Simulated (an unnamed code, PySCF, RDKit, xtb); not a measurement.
# C2F+: from the formula to a structure

Task: start from the formula C2F+ (charge +1), draw up candidate structures, narrow them down in stages, and characterise the one that lies lowest at 298.15 K.

The funnel: GFN2-xTB relaxations, single points with a density functional, relaxations at B3LYP/6-31G*, harmonic vibrations, and a last energy at a higher level. All values are calculated.

4 further runs of the same task are left out: 4 set aside as unsound or not needed.

### 1 Possible bonding patterns

All bonding patterns within simple valence rules are listed by program: one Lewis structure each, at most two rings and one unusual centre or charged pair. O–O, O–halogen and N–halogen bonds and N–N–N chains are not drawn. That gives 1 candidate.

```
label   SMILES     spin
 c412  [C+]#CF  singlet
```

Candidates are built by distance geometry, with a force field where one applies, in up to four conformers (letters a to d). 2 starts with atoms placed at random are added, to find patterns that the rules miss.

### 2 First filter: tight binding

All 3 starts are relaxed the same way. One of them, c412a (enumerated, embedded by distance geometry and MMFF94), in full:

File start.xyz:

```xyz
3
c412a
C     -2.243930    -1.868583     1.034256
C     -1.469981    -2.594148    -0.068929
F     -0.858610    -3.207647    -1.095501
```

Launch:

```
$ xtb start.xyz --gfn 2 --opt --chrg 1
```

The log of the run, shortened:

```text
* xtb version 6.7.1
[...]
          :  # basis functions                  12          :
[...]
          :  # electrons                        14          :
[...]
          :  Hamiltonian                  GFN2-xTB          :
[...]
          :  net charge                          1          :
          :  unpaired electrons                  0          :
[...]
   *** convergence criteria satisfied after 20 iterations ***
[...]
   *** GEOMETRY OPTIMIZATION CONVERGED AFTER 11 ITERATIONS ***
[...]
   *** convergence criteria satisfied after 3 iterations ***
[...]
         ::                     SUMMARY                     ::
         :::::::::::::::::::::::::::::::::::::::::::::::::::::
         :: total energy              -8.159698177156 Eh    ::
         :: gradient norm              0.000525459160 Eh/a0 ::
         :: HOMO-LUMO gap              0.507601185162 eV    ::
         ::.................................................::
         :: SCC energy                -8.286736937418 Eh    ::
         :: -> isotropic ES            0.206102055346 Eh    ::
         :: -> anisotropic ES         -0.008432916858 Eh    ::
         :: -> anisotropic XC         -0.001737186108 Eh    ::
         :: -> dispersion             -0.000562145113 Eh    ::
         :: repulsion energy           0.127038760262 Eh    ::
         :: add. restraining           0.000000000000 Eh    ::
         :: total charge               1.000000000000 e     ::
         :::::::::::::::::::::::::::::::::::::::::::::::::::::
[...]
         7        1.9999           -0.8470263             -23.0488 (HOMO)
         8        0.0001           -0.8283723             -22.5412 (LUMO)
[...]
     #   Z          covCN         q      C6AA      α(0)
     1   6 C        0.982     0.389    26.198     8.598
     2   6 C        1.766     0.360    23.324     7.808
     3   9 F        0.786     0.252     7.475     3.230
[...]
     #   Z sym  total        # sym  WBO       # sym  WBO       # sym  WBO
 ---------------------------------------------------------------------------
     1   6 C    2.992 --     2 C    2.547     3 F    0.445
     2   6 C    3.884 --     1 C    2.547     3 F    1.337
     3   9 F    1.782 --     2 C    1.337     1 C    0.445
 ---------------------------------------------------------------------------
[...]
molecular dipole:
                 x           y           z       tot (Debye)
 q only:       -3.016      -4.693       0.156
   full:       -2.992      -4.517       0.884      13.954
molecular quadrupole (traceless):
[...]
          | TOTAL ENERGY               -8.159698177156 Eh   |
          | GRADIENT NORM               0.000525459160 Eh/α |
          | HOMO-LUMO GAP               0.507601185162 eV   |
           -------------------------------------------------
[...]
```

### 3 Distinct minima at GFN2-xTB

3 of the 3 relaxations converged; 2 ended on a minimum already found. 1 distinct structure remains:

```
label             start  SMILES after     spin  energy (kcal/mol)
 c206  random and drawn       [C+]#CF  singlet                0.0
```

### 4 Screening with a density functional

A choice of the minima (the low ones first, few conformers of a pattern, up to a cap) and the lowest that fell apart get a single point at r2SCAN-D4/def2-SVP on the tight-binding geometry, and one at HF/STO-3G for comparison. The lowest singlets are also tried as triplets at the same geometry (label ending in t). The first, c206:

File input.yaml:

```yaml
crystal:
  periodic: [false, false, false]
  atoms:
    - symbol: C
      position_ang: [1.578955, 0.187448, -0.270667]
    - symbol: C
      position_ang: [0.378394, -0.000259, -0.157338]
    - symbol: F
      position_ang: [-0.783769, 0.370352, -0.230425]
basis:
  gaussian: {orbitals: def2-SVP}
total_charge: 1
hamiltonian: {xc: {name: r2SCAN}, dispersion: d4}
scf: {lower_state_search: "off"}
```

Launch:

```
$ dft run input.yaml --threads 1 --pin off --max-ram 2610MiB --events-out events.jsonl --progress --plain --runs-dir runs
```

The log of the run, shortened:

```text
Warning: RAYON_NUM_THREADS=1 ignored (pool sized by the plan → 1); use --threads N
Functional definition: r2SCAN
  name "r2SCAN"
[...]
464 factors; their error is unknown
[...]
mean field -4765.15012760 eV, -175.1160372545 hartree, gradient 6.5e-6 eV, S^2 0.000000; 0 other end points of the search recorded, 0 dependent functions left out
reference -4765.15013169 eV, -175.1160374049 hartree; 10, 10 occupied and 32, 32 virtual orbitals, 464 factors
Total energy: -4765.15511754 eV, -175.1162206316 hartree
Checks for a lower state left out: stability, starts, cluster_reference, orbital_swaps, neighbouring_geometries, increment
```

Wall time 2.2 s (1 thread of Intel Xeon at 2.50GHz (Skylake/Cascade Lake), shared host).

Relative energies in kcal/mol, each column from its lowest structure that stays in one piece:

```
label   SMILES     spin  GFN2-xTB  HF/STO-3G  r2SCAN-D4/def2-SVP
c206t  [C+]#CF  triplet         –          –                 0.0
 c206  [C+]#CF  singlet       0.0        0.0                38.1
```

### 5 Refinement at B3LYP/6-31G*

2 candidates are relaxed at B3LYP/6-31G* (chosen among the lowest in one piece, with other spins of them). The first, c206t:

File input.yaml:

```yaml
crystal:
  periodic: [false, false, false]
  atoms:
    - {symbol: C, position_ang: [1.578955, 0.187448, -0.270667]}
    - {symbol: C, position_ang: [0.378394, -0.000259, -0.157338]}
    - {symbol: F, position_ang: [-0.783769, 0.370352, -0.230425]}
basis:
  gaussian:
    orbitals: 6-31G_st_-spherical.json
total_charge: 1
hamiltonian:
  xc: {name: B3LYP}
magnetization:
  spin_polarized: true
  initial_magnetization: 2
relax:
  f_tol: 0.003
```

The basis set 6-31G* is read from a file made from the Basis Set Exchange's data (not shown).

Launch:

```
$ dft run input.yaml --threads 1 --pin off --max-ram 2610MiB --events-out events.jsonl --progress --plain --runs-dir runs
```

The log of the run, shortened:

```text
Warning: RAYON_NUM_THREADS=1 ignored (pool sized by the plan → 1); use --threads N
[...]
Functional definition: B3LYP
  name "B3LYP"
[...]
455 factors; integrals over basis functions are off by at most 4.2e-4 eV
[...]
mean field -4772.79629800 eV, -175.3970288341 hartree, gradient 9.7e-6 eV, S^2 2.004762; 3 other end points of the search recorded, 0 dependent functions left out
[...]
reference -4772.79640501 eV, -175.3970327667 hartree; 11, 9 occupied and 31, 33 virtual orbitals, 455 factors
relax step   1: F+E_penalty+E_count = -4772.79629800 eV  Δ(F+E_penalty+E_count) = +0.000e0 eV  max|allowed force component| = 6.441e0 eV/Å  Δτ_max = 0.0000 Å  (92 SCF iters, accepted)
[...]
relax step   6: F+E_penalty+E_count = -4773.26164236 eV  Δ(F+E_penalty+E_count) = -1.207e-5 eV  max|allowed force component| = 1.852e-2 eV/Å  Δτ_max = 0.0022 Å  (35 SCF iters, accepted)
[...]
relax step   7: F+E_penalty+E_count = -4773.26164679 eV  Δ(F+E_penalty+E_count) = -4.428e-6 eV  max|allowed force component| = 1.259e-4 eV/Å  Δτ_max = 0.0004 Å  (28 SCF iters, accepted)
455 factors; integrals over basis functions are off by at most 9.7e-4 eV
[...]
mean field -4773.26164679 eV, -175.4141300865 hartree, gradient 3.0e-5 eV, S^2 2.037126; 4 other end points of the search recorded, 0 dependent functions left out
[...]
reference -4773.26175434 eV, -175.4141340388 hartree; 11, 9 occupied and 31, 33 virtual orbitals, 455 factors
Total energy: -4773.26175434 eV, -175.4141340388 hartree
Atom 0 at     1.687151     0.179853    -0.272768 Å, force    -0.000076     0.000006     0.000001 eV/Å
Atom 1 at     0.326089     0.013155    -0.159547 Å, force    -0.000050     0.000018    -0.000004 eV/Å
Atom 2 at    -0.839660     0.364533    -0.226115 Å, force     0.000126    -0.000024     0.000003 eV/Å
Dipole moment:     0.189610    -0.122582     0.032482 e Å
```

Wall time 27 s (1 thread of Intel Xeon at 2.50GHz (Skylake/Cascade Lake), shared host).

Energy change by step (eV): 0.0000, -0.3123, -0.4612, -0.4653, -0.4653, -0.4653, -0.4653.

After the run. Bond lengths: C1–C2 1.376 Å, C2–F3 1.219 Å. Angles: C1–C2–F3 155.0°.

### 6 After refinement

```
label     spin  r2SCAN-D4/def2-SVP (kcal/mol)  B3LYP/6-31G*, relaxed (kcal/mol)  time
c206t  triplet                            0.0                               0.0  27 s
 c206  singlet                           38.1                              26.4  13 s
```

c206t: Bond lengths: C1–C2 1.376 Å, C2–F3 1.219 Å. Angles: C1–C2–F3 155.0°.

c206: Bond lengths: C1–C2 1.386 Å, C2–F3 1.218 Å. Angles: C1–C2–F3 155.6°.

### 7 Harmonic analysis of the finalists

The lowest few in one piece go on as finalists. Harmonic vibrations at B3LYP/6-31G* test each finalist and give the zero-point energy and the thermal terms. The first, c206t:

File input.yaml:

```yaml
crystal:
  periodic: [false, false, false]
  atoms:
    - {symbol: C, position_ang: [1.687151, 0.179853, -0.272768]}
    - {symbol: C, position_ang: [0.326089, 0.013155, -0.159547]}
    - {symbol: F, position_ang: [-0.839660, 0.364533, -0.226115]}
basis:
  gaussian: {orbitals: 6-31G_st_-spherical.json}
magnetization: {spin_polarized: true, initial_magnetization: 2}
scf: {lower_state_search: off}
total_charge: 1
phonons: {}
hamiltonian: {xc: {name: B3LYP}}
```

The basis set 6-31G* is read from a file made from the Basis Set Exchange's data (not shown).

Launch:

```
$ dft run input.yaml --threads 1 --pin off --max-ram 2610MiB --events-out events.jsonl --progress --plain --runs-dir runs
```

The log of the run, shortened:

```text
Warning: RAYON_NUM_THREADS=1 ignored (pool sized by the plan → 1); use --threads N
[... 2 set-up lines as earlier in the session ...]
[...]
456 factors; integrals over basis functions are off by at most 3.5e-4 eV
[...]
mean field -4773.26164753 eV, -175.4141301136 hartree, gradient 8.1e-6 eV, S^2 2.037126; 0 other end points of the search recorded, 0 dependent functions left out
[...]
reference -4773.26175496 eV, -175.4141340616 hartree; 11, 9 occupied and 31, 33 virtual orbitals, 456 factors
[...]
456 factors; integrals over basis functions are off by at most 3.5e-4 eV
mean field -4773.26164289 eV, -175.4141299434 hartree, gradient 1.3e-6 eV, S^2 2.037271; 0 other end points of the search recorded, 0 dependent functions left out
[...]
reference -4773.26175033 eV, -175.4141338915 hartree; 11, 9 occupied and 31, 33 virtual orbitals, 456 factors
[...]
456 factors; integrals over basis functions are off by at most 3.5e-4 eV
[...]
reference -4773.26165157 eV, -175.4141302623 hartree; 11, 9 occupied and 31, 33 virtual orbitals, 456 factors
[...]
456 factors; integrals over basis functions are off by at most 3.5e-4 eV
mean field -4773.26154448 eV, -175.4141263269 hartree, gradient 1.5e-6 eV, S^2 2.037204; 0 other end points of the search recorded, 0 dependent functions left out
[...]
reference -4773.26165191 eV, -175.4141302747 hartree; 11, 9 occupied and 31, 33 virtual orbitals, 456 factors
Total energy: -4773.26175496 eV, -175.4141340616 hartree
Atom 0 at     1.687151     0.179853    -0.272768 Å, force    -0.000090     0.000007     0.000001 eV/Å
Atom 1 at     0.326089     0.013155    -0.159547 Å, force     0.000050    -0.000017     0.000003 eV/Å
Atom 2 at    -0.839660     0.364533    -0.226115 Å, force     0.000040     0.000009    -0.000005 eV/Å
Dipole moment:     0.189609    -0.122582     0.032482 e Å
Vibrations: 330.87 968.63 1793.67 cm⁻¹, zero-point energy 0.191752 eV
Checks for a lower state left out: stability, starts, cluster_reference, orbital_swaps, neighbouring_geometries, increment
```

Run time: 25 s. Hardware: 1 thread of Intel Xeon at 2.50GHz (Skylake/Cascade Lake), shared host.

### 8 Zero-point energy and free-energy terms

At 298.15 K and 1 atm, ideal gas, rigid rotor and harmonic oscillator:

```
label       SMILES     spin  point group  lowest mode (cm⁻¹)  zero-point (kcal/mol)  G − E (kcal/mol)
c206t  [C][C][F] ‡  triplet           Cs                 331                    4.4             -10.7
 c206  [C][C][F] ‡  singlet           Cs                 260                    4.4             -10.1
```

‡ marks the bonded skeleton alone, with all bonds drawn single: no Lewis structure was assigned that passes a check against the bond lengths.

### 9 Last filter: a higher level

Each finalist gets a single point at CCSD(T)/def2-TZVPP.

c206t, CCSD(T)/def2-TZVPP:

File input.yaml:

```yaml
crystal:
  periodic: [false, false, false]
  atoms:
    - {symbol: C, position_ang: [1.687151, 0.179853, -0.272768]}
    - {symbol: C, position_ang: [0.326089, 0.013155, -0.159547]}
    - {symbol: F, position_ang: [-0.839660, 0.364533, -0.226115]}
basis:
  gaussian:
    orbitals: def2-TZVPP
magnetization:
  spin_polarized: true
  initial_magnetization: 2
correlation:
  method: ccsd_t
  frozen_orbitals: {F: 1, C: 1}
scf:
  omitted_lower_state_checks: [cluster_reference]
total_charge: 1
```

Launch:

```
$ dft run input.yaml --threads 1 --pin off --max-ram 2610MiB --events-out events.jsonl --progress --plain --runs-dir runs
```

The log of the run, shortened:

```text
Warning: RAYON_NUM_THREADS=1 ignored (pool sized by the plan → 1); use --threads N
Functional definition: HF
  name "HF"
[...]
610 factors; integrals over basis functions are off by at most 7.1e-4 eV
[...]
mean field -4753.24242025 eV, -174.6784370808 hartree, gradient 1.9e-6 eV, S^2 2.259005; 10 other end points of the search recorded, 0 dependent functions left out
3 core orbitals not correlated: weight in the atoms' cores, before any rotation towards them, 1.000 or more for the frozen orbitals, at most 0.000 for the correlated occupied ones
reference -4753.24242025 eV, -174.6784370808 hartree; 8, 6 occupied and 82, 84 virtual orbitals, 610 factors
second order -11.86013384 eV of doubles, -0.00000000 eV of singles
cycle   1  -12.02501459 eV  change   -1.6e-1 eV  update   1.1e-1
[...]
cycle  18  -12.79904566 eV  change   -1.6e-6 eV  update   1.2e-5
perturbative correction -0.58742130 eV, -0.0215873344 hartree
Total energy: -4766.62888720 eV, -175.1703806677 hartree
Checks for a lower state left out: cluster_reference
```

Run time: 35 s. Hardware: 1 thread of Intel Xeon at 2.50GHz (Skylake/Cascade Lake), shared host; peak memory 0.46 GiB.

### 10 c206 at CCSD(T)/def2-TZVPP

File input.yaml:

```yaml
crystal:
  periodic: [false, false, false]
  atoms:
    - {symbol: C, position_ang: [1.694747, 0.179710, -0.273045]}
    - {symbol: C, position_ang: [0.322918, 0.016764, -0.160606]}
    - {symbol: F, position_ang: [-0.844084, 0.361067, -0.224780]}
basis:
  gaussian:
    orbitals: def2-TZVPP
total_charge: 1
correlation:
  method: ccsd_t
  frozen_orbitals: {F: 1, C: 1}
```

Launch:

```
$ dft run input.yaml --threads 1 --pin off --max-ram 2610MiB --events-out events.jsonl --progress --plain --runs-dir runs
```

The log of the run, shortened:

```text
Warning: RAYON_NUM_THREADS=1 ignored (pool sized by the plan → 1); use --threads N
[... 2 set-up lines as earlier in the session ...]
[...]
608 factors; integrals over basis functions are off by at most 1.2e-3 eV
[...]
mean field -4751.35484875 eV, -174.6090701077 hartree, gradient 1.5e-6 eV, S^2 0.000000; 8 other end points of the search recorded, 0 dependent functions left out; unrestricted orbitals would lower it
[...]
determinant -4751.35484875 eV, -174.6090701077 hartree, with singles and doubles -4765.14845538 eV, -175.1159758015 hartree
determinant -4751.25151557 eV, -174.6052726831 hartree, with singles and doubles -4765.21091188 eV, -175.1182710355 hartree
determinant -4751.35484875 eV, -174.6090701077 hartree, with singles and doubles -4765.06876940 eV, -175.1130473960 hartree
determinant -4751.25151557 eV, -174.6052726831 hartree, with singles and doubles -4765.14328326 eV, -175.1157857298 hartree
[...]
unrestricted determinant -4752.74115853 eV, -174.6600160522 hartree, S^2 1.2542
3 core orbitals not correlated: weight in the atoms' cores, before any rotation towards them, 1.000 or more for the frozen orbitals, at most 0.000 for the correlated occupied ones
reference -4751.25151557 eV, -174.6052726831 hartree; 7, 7 occupied and 83, 83 virtual orbitals, 608 factors
second order -13.07868163 eV of doubles, -0.00000000 eV of singles
cycle   1  -13.89176933 eV  change   -1.6e-6 eV  update   6.0e-6
perturbative correction -0.69639756 eV, -0.0255921384 hartree
Total energy: -4765.83968246 eV, -175.1413779281 hartree
```

Run time: 76 s. Hardware: 1 thread of Intel Xeon at 2.50GHz (Skylake/Cascade Lake), shared host.

For c206 the log finds that unrestricted Hartree-Fock orbitals lie lower, a sign to watch the closed-shell reference there.

### 11 The ranking

Energies in kcal/mol from c206t; G adds the thermal terms to the CCSD(T)/def2-TZVPP energy. The columns left of the relaxed level are at the tight-binding geometries.

```
label       SMILES     spin  r2SCAN-D4/def2-SVP  B3LYP/6-31G*  HF/def2-TZVPP  MP2/def2-TZVPP  CCSD(T)/def2-TZVPP     G  share at equilibrium     T1
c206t  [C][C][F] ‡  triplet                 0.0           0.0            0.0             0.0                 0.0   0.0               100.0 %  0.051
 c206  [C][C][F] ‡  singlet                38.1          26.4           45.9            17.8                18.2  18.8               < 0.1 %  0.045
```

‡ marks the bonded skeleton alone, with all bonds drawn single: no Lewis structure was assigned that passes a check against the bond lengths.

Lowest found: c206t, `[C][C][F]` ‡, a triplet of point group Cs. Bond lengths: C1–C2 1.376 Å, C2–F3 1.219 Å. Angles: C1–C2–F3 155.0°.

```xyz
3

C     1.6872    0.1799   -0.2728
C     0.3261    0.0132   -0.1595
F    -0.8397    0.3645   -0.2261
```

‡ marks the bonded skeleton alone, with all bonds drawn single: no Lewis structure was assigned that passes a check against the bond lengths.

### 12 Density, orbitals and dipole (PBE0/def2-TZVPD)

File input.yaml:

```yaml
crystal:
  periodic: [false, false, false]
  atoms:
    - {symbol: C, position_ang: [1.687151, 0.179853, -0.272768]}
    - {symbol: C, position_ang: [0.326089, 0.013155, -0.159547]}
    - {symbol: F, position_ang: [-0.839660, 0.364533, -0.226115]}
basis:
  gaussian:
    orbitals: def2-TZVPD
magnetization:
  spin_polarized: true
  initial_magnetization: 2
output:
  forces: true
  orbitals: {seedname: orbitals}
hamiltonian:
  xc: pbe0
total_charge: 1
```

Launch:

```
$ dft run input.yaml --threads 1 --pin off --max-ram 2610MiB --events-out events.jsonl --progress --plain --runs-dir runs
```

The log of the run, shortened:

```text
Warning: RAYON_NUM_THREADS=1 ignored (pool sized by the plan → 1); use --threads N
Functional definition: PBE0
  name "PBE0"
[...]
545 factors; their error is unknown
[...]
mean field -4770.15119035 eV, -175.2998229207 hartree, gradient 2.3e-5 eV, S^2 2.055101; 3 other end points of the search recorded, 0 dependent functions left out
[...]
reference -4770.15121481 eV, -175.2998238196 hartree; 11, 9 occupied and 103, 105 virtual orbitals, 545 factors
Total energy: -4770.15121481 eV, -175.2998238196 hartree
Atom 0 at     1.687151     0.179853    -0.272768 Å, force    -0.367661    -0.085148     0.043862 eV/Å
Atom 1 at     0.326089     0.013155    -0.159547 Å, force    -0.769816     0.474846    -0.124317 eV/Å
Atom 2 at    -0.839660     0.364533    -0.226115 Å, force     1.137477    -0.389698     0.080456 eV/Å
Dipole moment:     0.198957    -0.128563     0.034062 e Å
```

It took 9.9 s on 1 thread of Intel Xeon at 2.50GHz (Skylake/Cascade Lake), shared host.

(Continued in part 2 of 2.)
